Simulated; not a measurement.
# PH2+ (singlet): inputs that go wrong at angle H2–P1–H3 = 120.2°

2 inputs are run for PH2+ (singlet) as typed; the log has to tell whether the result can be used and what must change.

The runs use an electronic-structure code, Gaussian basis; the settings change from run to run.

9 further runs of the same task are left out: 7 that didn't finish, 2 set aside as unsound or not needed.

**1. What is computed**

The geometry derives from a PBE0/def2-TZVP stationary point (not a proven minimum). One angle is set to the value named; bond lengths are kept.

3 atoms, charge 1, spin multiplicity 1.

Atoms are counted from 1 here; the program's logs count them from 0.

Bond lengths: P1–H2 1.429 Å, P1–H3 1.429 Å. Angles: H2–P1–H3 120.2°.

**2. Attempt 1**

in.yaml reads:

```yaml
crystal:
  periodic: [false, false, false]
  atoms:
    - {symbol: P, position_ang: [0.000000, -0.043534, 0.000000]}
    - {symbol: H, position_ang: [0.000000, 0.668899, -1.238957]}
    - {symbol: H, position_ang: [0.000000, 0.668897, 1.238958]}
basis:
  gaussian: {orbitals: "6-31G*"}
total_charge: 1
magnetization: {spin_polarized: false}
correlation: {method: mp4, electrons: outside_noble_gas}
scf: {lower_state_search: off}
```

Command:

```bash
dft run in.yaml --threads 1 --pin off --events-out ev --progress --plain --max-ram 2393MiB
```

Log:

```text
Error: YAML parse error: error: line 11 column 23: unknown variant `mp4`, expected one of mp2, rpa, ccsd, ccsd_t, bccd, bccd_t, ccsdt, ccsdt_q, ccsdt_q_b, ccsdtq, fci, sc_nevpt2, fic_nevpt4_sd, fic_mrcisd_q, fic_mrcisd_q_relaxed
  --> <input>:11:23
   |
 9 | total_charge: 1
10 | magnetization: {spin_polarized: false}
11 | correlation: {method: mp4, electrons: outside_noble_gas}
   |                       ^ unknown variant `mp4`, expected one of mp2, rpa, ccsd, ccsd_t, bccd, bccd_t, ccsdt, ccsdt_q, ccsdt_q_b, ccsdtq, fci, sc_nevpt2, fic_nevpt4_sd, fic_mrcisd_q, fic_mrcisd_q_relaxed
12 | scf: {lower_state_search: off}
   |
```

Run time: 0.03 s. Hardware: 1 thread of Intel Xeon at 2.50GHz, shared host.

What is wrong: The run was refused. The method's name isn't one that the program knows. To mend it, name one from the list in the message.

**3. Attempt 2**

in.yaml reads:

```yaml
crystal:
  periodic: [false, false, false]
  atoms:
    - {symbol: P, position_ang: [0.000000, -0.043534, 0.000000]}
    - {symbol: H, position_ang: [0.000000, 0.668899, -1.238957]}
    - {symbol: H, position_ang: [0.000000, 0.668897, 1.238958]}
basis:
  gaussian: {orbitals: STO-3G}
total_charge: 1
magnetization: {spin_polarized: false}
correlation: {method: caspt2, electrons: outside_noble_gas}
```

Launched as before.

Log:

```text
Error: YAML parse error: error: line 11 column 23: unknown variant `caspt2`, expected one of mp2, rpa, ccsd, ccsd_t, bccd, bccd_t, ccsdt, ccsdt_q, ccsdt_q_b, ccsdtq, fci, sc_nevpt2, fic_nevpt4_sd, fic_mrcisd_q, fic_mrcisd_q_relaxed
  --> <input>:11:23
   |
 9 | total_charge: 1
10 | magnetization: {spin_polarized: false}
11 | correlation: {method: caspt2, electrons: outside_noble_gas}
   |                       ^ unknown variant `caspt2`, expected one of mp2, rpa, ccsd, ccsd_t, bccd, bccd_t, ccsdt, ccsdt_q, ccsdt_q_b, ccsdtq, fci, sc_nevpt2, fic_nevpt4_sd, fic_mrcisd_q, fic_mrcisd_q_relaxed
```

Wall time 0.03 s (1 thread of Intel Xeon at 2.50GHz, shared host).

What is wrong: The run was refused. The method's name isn't one that the program knows. Cure: name one from the list in the message.

**4. How the runs ended**

```
attempt            level    ended                                               cause    time
      1     'mp4'/6-31G*  refused  the method's name isn't one that the program knows  0.03 s
      2  'caspt2'/STO-3G  refused  the method's name isn't one that the program knows  0.03 s
```

2 refused.
